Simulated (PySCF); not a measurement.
# BH4O− (SMILES [BH3-]O) at CCSDTQ/STO-6G

What is the energy change on altering one bond length of BH4O− at CCSDTQ/STO-6G? 

The results are computed with PySCF 2.14.0.

7 further runs of the same task are left out: 7 set aside as unsound or not needed.

**1. The system as given**

BH4O−: 6 atoms, total charge -1, spin state singlet. As SMILES, `[BH3-]O`. Geometry: relaxed at GFN2-xTB.

Bond lengths: B1–O2 1.506 Å, B1–H3 1.247 Å, B1–H4 1.218 Å, B1–H5 1.247 Å, O2–H6 0.957 Å. Angles: B1–O2–H6 105.4°, O2–B1–H3 110.8°, O2–B1–H4 108.0°, O2–B1–H5 110.8°, H3–B1–H4 109.7°, H3–B1–H5 107.7°, H4–B1–H5 109.8°.

**2. A single-point energy at CCSDTQ/STO-6G**

run.py reads:

```python
from pyscf import gto, scf, cc

system = gto.Mole()
system.atom = '''
B     -0.074670    -0.173680    -0.316420
O     -0.013550     1.016190     0.603980
H      1.062740    -0.650510    -0.499740
H     -0.542300     0.195170    -1.379270
H     -0.789000    -1.072510     0.169030
H      0.356770     0.685330     1.422430
'''
system.verbose = 3
system.spin = 0
system.charge = -1
system.max_memory = 1860
system.basis = 'sto-6g'
system.build()

hf = scf.RHF(system)
hf.conv_tol = 1e-10
hf.kernel()
if not hf.converged:
    hf = hf.newton().run(hf.mo_coeff, hf.mo_occ)

mycc = cc.CCSDTQ(hf, frozen=2)
mycc.kernel()
energy = mycc.e_tot
print('E(%s) = %.9f' % ('CCSDTQ', energy))
```

Run with:

```
$ OMP_NUM_THREADS=1 python run.py
```

What it wrote:

```text
converged SCF energy = -101.390066211639
_make_eris_incore_RCCSDTQ
RCCSDTQ converged
E(RCCSDTQ) = -101.4946451434007   E_corr = -0.1045789317617803
E_corr(same-spin) = -0.00577924086980919
E_corr(oppo-spin) = -0.0987996908919711
E(CCSDTQ) = -101.494645143
```

Wall time 11 s (1 thread of Arm Neoverse V1, shared host); peak memory 0.13 GiB.

**3. The distorted shape at the same level**

input.xyz reads:

```xyz
6

B     -0.643376     0.064735    -0.224760
O     -0.582256     1.254605     0.695640
H      1.062740    -0.650510    -0.499740
H     -1.111006     0.433585    -1.287610
H     -1.357706    -0.834095     0.260690
H     -0.211936     0.923745     1.514090
```

calc.py reads:

```python
from pyscf import gto, scf, cc

mol = gto.Mole()
mol.atom = 'input.xyz'
mol.max_memory = 1860
mol.basis = 'sto-6g'
mol.charge = -1
mol.verbose = 3
mol.build()

mf = scf.RHF(mol)
mf.conv_tol = 1e-10
mf.kernel()
if not mf.converged:
    mf = mf.newton().run(mf.mo_coeff, mf.mo_occ)

mycc = cc.CCSDTQ(mf, frozen=2)
mycc.kernel()
etot = mycc.e_tot
print('E(%s) = %.9f' % ('CCSDTQ', etot))
```

Run with:

```
$ OMP_NUM_THREADS=1 python calc.py
```

What it wrote:

```text
converged SCF energy = -101.281956702759
_make_eris_incore_RCCSDTQ
RCCSDTQ converged
E(RCCSDTQ) = -101.4104406709214   E_corr = -0.1284839681621563
E_corr(same-spin) = -0.00762752276136467
E_corr(oppo-spin) = -0.120856445400792
E(CCSDTQ) = -101.410440671
```

It took 13 s on 1 thread of Arm Neoverse V1, shared host; peak memory 0.13 GiB.

**4. Summary of results**

At CCSDTQ/STO-6G, 2 core orbitals frozen:

| quantity | value |
| --- | --- |
| first shape: total energy | -101.49465 Eh |
| first shape: HOMO energy (Hartree–Fock orbitals) | -0.55 eV |
| first shape: LUMO energy (Hartree–Fock orbitals) | 24.64 eV |
| first shape: HOMO–LUMO gap (to an unbound level, set by the basis) | 25.19 eV |
| first shape: correlation energy (2 core orbitals frozen) | -104.6 mEh |
| first shape: T1 diagnostic | 0.006 |
| distorted shape: total energy | -101.41044 Eh |
| distorted shape: HOMO energy (Hartree–Fock orbitals) | 0.66 eV |
| distorted shape: LUMO energy (Hartree–Fock orbitals) | 18.17 eV |
| distorted shape: HOMO–LUMO gap (to an unbound level, set by the basis) | 17.50 eV |
| distorted shape: correlation energy (2 core orbitals frozen) | -128.5 mEh |
| distorted shape: T1 diagnostic | 0.014 |
| energy change with the B1–H3 bond stretched from 1.247 to 1.870 Å | 2.291 eV |

**Reading.** With the B1–H3 bond stretched from 1.247 to 1.870 Å the energy rises by 2.29 eV (53 kcal/mol). The first shape isn't relaxed at this level, so the change isn't measured from a minimum. The minimal basis adds a large error of its own. Mulliken charges (first shape) of the mean-field density run from -0.46 on O2 to +0.08 on H6; they depend strongly on the basis. The HOMO (distorted shape) lies at positive energy, 0.66 eV: the electron is unbound at this level or held by a compact basis; values depend on the basis.
